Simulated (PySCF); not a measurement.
Geometries of 2 isomers of C3H8N (doublet state), from PBE0-D3(BJ)/def2-SVP geometry optimisation, gas phase (PySCF). One conformer each, no zero-point energy, no frequencies.

**Question.** Which is lower in electronic energy at this level?
A.
```xyz
12
angstrom
C      1.393    0.624    0.748
C      0.571    0.505   -0.481
C     -0.435   -0.642   -0.441
N     -1.339   -0.502    0.683
H      0.982    0.276    1.699
H      2.323    1.197    0.747
H      0.009    1.450   -0.659
H      1.212    0.396   -1.374
H      0.117   -1.590   -0.318
H     -0.939   -0.702   -1.430
H     -1.943   -1.315    0.767
H     -1.949    0.303    0.550
```
B.
```xyz
12
angstrom
C      1.383   -0.361    0.523
C      0.452    0.688   -0.096
C     -0.811    0.133   -0.664
N     -1.749   -0.383    0.229
H      2.282    0.101    0.961
H      1.710   -1.090   -0.235
H      0.862   -0.921    1.314
H      0.987    1.237   -0.888
H      0.204    1.444    0.676
H     -0.770   -0.382   -1.630
H     -1.923    0.204    1.040
H     -2.625   -0.672   -0.194
```

**Answer.** B. That is `CC[CH]N` [radical], 11.4 kcal/mol below the other.

| SMILES | atoms numbered as above | E (Eh) | relative (kcal/mol) | relative (kJ/mol) | dipole (D) | ⟨S²⟩ |
| --- | --- | --- | --- | --- | --- | --- |
| CC[CH]N | [CH3:1][CH2:2][CH:3][NH2:4] | -173.50242 | 0.0 | 0.0 | 1.14 | 0.754 |
| [CH2]CCN | [CH2:1][CH2:2][CH2:3][NH2:4] | -173.48421 | 11.4 | 47.8 | 1.59 | 0.755 |

Timing: of two timed runs behind this (PBE0-D3(BJ)/def2-SVP geometry optimisation; inputs of 12 atoms), the shorter needed 39 s of wall time and the longer 48 s, on one thread (processor not recorded).
